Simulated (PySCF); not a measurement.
C2H6O, triplet, at the geometry of the source list (a higher spin typed on purpose: for a closed-shell molecule this is an excited state); HF/6-31G* (PySCF).

Input for PySCF:
```python
from pyscf import gto, scf

mol = gto.M(
    atom='''
C     1.166400    0.054900   -0.080300
O    -0.035400    0.252900   -0.778300
C    -1.170100   -0.028400   -0.001100
H     1.269100   -0.987300    0.248000
H     1.227500    0.706800    0.800500
H     1.971500    0.299500   -0.769600
H    -1.176000   -1.074500    0.331000
H    -2.035400    0.156600   -0.633700
H    -1.217600    0.619600    0.883400
''',
    basis='6-31g*',
    charge=0,
    spin=2,
    verbose=4,
)

mf = scf.UHF(mol)
mf.level_shift = 0.3
mf.max_cycle = 100
mf.kernel()
```

The log (banner, timings and long lists left out):

```
PySCF version 2.14.0

[INPUT] verbose = 4
[INPUT] num. atoms = 9
[INPUT] num. electrons = 26
[INPUT] charge = 0
[INPUT] spin (= nelec alpha-beta = 2S) = 2
[INPUT] symmetry False subgroup None
[INPUT] Mole.unit = angstrom
[INPUT] Symbol           X                Y                Z      unit          X                Y                Z       unit  Magmom
[INPUT]  1 C      1.166400000000   0.054900000000  -0.080300000000 AA    2.204176551693   0.103745964239  -0.151745007803 Bohr   0.0
[INPUT]  2 O     -0.035400000000   0.252900000000  -0.778300000000 AA   -0.066896304810   0.477911736903  -1.470773842749 Bohr   0.0
[INPUT]  3 C     -1.170100000000  -0.028400000000  -0.001100000000 AA   -2.211168538354  -0.053668221938  -0.002078698737 Bohr   0.0
[INPUT]  4 H      1.269100000000  -0.987300000000   0.248000000000 AA    2.398251424686  -1.865726602783   0.468652078892 Bohr   0.0
[INPUT]  5 H      1.227500000000   0.706800000000   0.800500000000 AA    2.319638817904   1.335658424843   1.512725762714 Bohr   0.0
[INPUT]  6 H      1.971500000000   0.299500000000  -0.769600000000 AA    3.725595054580   0.565972974307  -1.454333225465 Bohr   0.0
[INPUT]  7 H     -1.176000000000  -1.074500000000   0.331000000000 AA   -2.222317922489  -2.030510720845   0.625499347231 Bohr   0.0
[INPUT]  8 H     -2.035400000000   0.156600000000  -0.633700000000 AA   -3.846348553940   0.295931111107  -1.197519445137 Bohr   0.0
[INPUT]  9 H     -1.217600000000   0.619600000000   0.883400000000 AA   -2.300930529270   1.170874306781   1.669384058441 Bohr   0.0

nuclear repulsion = 84.1888614678707
number of shells = 30
number of NR pGTOs = 105
number of NR cGTOs = 54
basis = 6-31g*
ecp = {}

******** <class 'pyscf.scf.uhf.UHF'> ********
method = UHF
initial guess = minao
damping factor = 0
level_shift factor = 0.3
DIIS = <class 'pyscf.scf.diis.CDIIS'>
diis_start_cycle = 1
diis_space = 8
diis_damp = 0
SCF conv_tol = 1e-09
SCF conv_tol_grad = None
SCF max_cycles = 100
direct_scf = True
direct_scf_tol = 1e-13
number electrons alpha = 14  beta = 12
Set gradient conv threshold to 3.16228e-05
init E= -154.326150336705

cycle= 1 E= -153.634521168671  delta_E= 0.692  |g|= 0.349  |ddm|= 4.35
cycle= 2 E= -153.713480947939  delta_E= -0.079  |g|= 0.15  |ddm|= 0.359
cycle= 3 E= -153.731729750785  delta_E= -0.0182  |g|= 0.0782  |ddm|= 0.18
cycle= 4 E= -153.742953407616  delta_E= -0.0112  |g|= 0.052  |ddm|= 0.136
cycle= 5 E= -153.748951775954  delta_E= -0.006  |g|= 0.0295  |ddm|= 0.101
cycle= 6 E= -153.751326353784  delta_E= -0.00237  |g|= 0.0138  |ddm|= 0.0757
cycle= 7 E= -153.751825276022  delta_E= -0.000499  |g|= 0.00622  |ddm|= 0.0637
cycle= 8 E= -153.751942782121  delta_E= -0.000118  |g|= 0.0036  |ddm|= 0.0556
cycle= 9 E= -153.751983711469  delta_E= -4.09e-05  |g|= 0.00229  |ddm|= 0.0543
cycle= 10 E= -153.752008596546  delta_E= -2.49e-05  |g|= 0.0019  |ddm|= 0.0491
cycle= 11 E= -153.752030570831  delta_E= -2.2e-05  |g|= 0.00162  |ddm|= 0.0544
cycle= 12 E= -153.752049508301  delta_E= -1.89e-05  |g|= 0.00144  |ddm|= 0.0551
cycle= 13 E= -153.752069100299  delta_E= -1.96e-05  |g|= 0.00138  |ddm|= 0.0682
cycle= 14 E= -153.752077166685  delta_E= -8.07e-06  |g|= 0.00108  |ddm|= 0.0337
cycle= 15 E= -153.752093217605  delta_E= -1.61e-05  |g|= 0.00138  |ddm|= 0.0841
cycle= 16 E= -153.752102299013  delta_E= -9.08e-06  |g|= 0.00118  |ddm|= 0.0682
cycle= 17 E= -153.752106259462  delta_E= -3.96e-06  |g|= 0.000773  |ddm|= 0.0411
cycle= 18 E= -153.752108359753  delta_E= -2.1e-06  |g|= 0.000601  |ddm|= 0.0328
cycle= 19 E= -153.752109258224  delta_E= -8.98e-07  |g|= 0.000408  |ddm|= 0.0209
cycle= 20 E= -153.752109651207  delta_E= -3.93e-07  |g|= 0.000256  |ddm|= 0.0134
cycle= 21 E= -153.752109817894  delta_E= -1.67e-07  |g|= 0.000162  |ddm|= 0.00868
cycle= 22 E= -153.752109879897  delta_E= -6.2e-08  |g|= 0.000101  |ddm|= 0.00527
cycle= 23 E= -153.752109903311  delta_E= -2.34e-08  |g|= 6.95e-05  |ddm|= 0.00369
cycle= 24 E= -153.752109910678  delta_E= -7.37e-09  |g|= 4.38e-05  |ddm|= 0.00222
cycle= 25 E= -153.752109912454  delta_E= -1.78e-09  |g|= 3.37e-05  |ddm|= 0.00167
cycle= 26 E= -153.75210991256  delta_E= -1.06e-10  |g|= 2.23e-05  |ddm|= 0.000937
Extra cycle  E= -153.752109912967  delta_E= -4.07e-10  |g|= 1.2e-05  |ddm|= 5.97e-05
converged SCF energy = -153.752109912967  <S^2> = 2.0130433  2S+1 = 3.008683
```
